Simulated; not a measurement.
## Relaxing YF₂

Theory: DFT PBE, scalar-relativistic, plane waves, PAW. Cutoff 420 eV, Γ-centred k mesh, Gaussian smearing, no spin polarisation in the final step.

YF₂ was placed on the AlB2 structure type (P6/mmm, No. 191), with Y in place of Al, F in place of B, at a guessed volume.

```yaml
crystal:
  lattice:
    - [3.63595, 0.00000, 0.00000]
    - [-1.81797, 3.14882, 0.00000]
    - [0.00000, 0.00000, 3.92586]
  atoms:
    - { symbol: Y, position: [0.00000, 0.00000, 0.00000] }
    - { symbol: F, position: [0.33333, 0.66667, 0.50000] }
    - { symbol: F, position: [0.66667, 0.33333, 0.50000] }
```

Cell and atoms relax at zero pressure; the relaxation can't lower the symmetry of the start.

Energies over the elements count from the elements' standard structures at the same level (F₂ as a molecule), with no empirical corrections.

Task: What does it relax into?

Result: It keeps P6/mmm (No. 191), but not the shape of the type it started on. Conventional cell: a = 3.963 Å, c = 2.895 Å. Around Y lie 12 F at 2.71 Å and 2 Y at 2.90 Å; F has 3 F at 2.29 Å, 6 Y at 2.71 Å and 2 F at 2.90 Å.

```cif
data_structure
_symmetry_space_group_name_H-M 'P6/mmm'
_symmetry_Int_Tables_number 191
_cell_length_a 3.9626
_cell_length_b 3.9626
_cell_length_c 2.8955
_cell_angle_alpha 90.000
_cell_angle_beta 90.000
_cell_angle_gamma 120.000
_cell_volume 39.37
loop_
_atom_site_label
_atom_site_type_symbol
_atom_site_symmetry_multiplicity
_atom_site_Wyckoff_symbol
_atom_site_fract_x
_atom_site_fract_y
_atom_site_fract_z
_atom_site_occupancy
Y1 Y 1 a 0.00000 0.00000 0.00000 1
F1 F 2 d 0.33333 0.66667 0.50000 1
```

Task: What are its volume, energy, density and gap?

Result: The volume per atom is 13.12 Å³ and the density is 5.35 g/cm³. The energy over the elements is -2.76 eV/atom and the gap on the 12×12×16 mesh is 0 eV (a metal).

The final run used a 12×12×16 mesh on its 3-atom cell and 0.10 eV smearing. For metals, differences of a few meV/atom aren't resolved. A later test with randomly moved atoms lowered the energy by 674 meV/atom on a coarse mesh, so it isn't stable against such moves and is likely a saddle point held by symmetry. The steps took about 60 core-seconds in all.

Cost: 6 runs of about 6 core-minutes in all, on Intel Xeon 6975P-C (Granite Rapids) (shared hosts).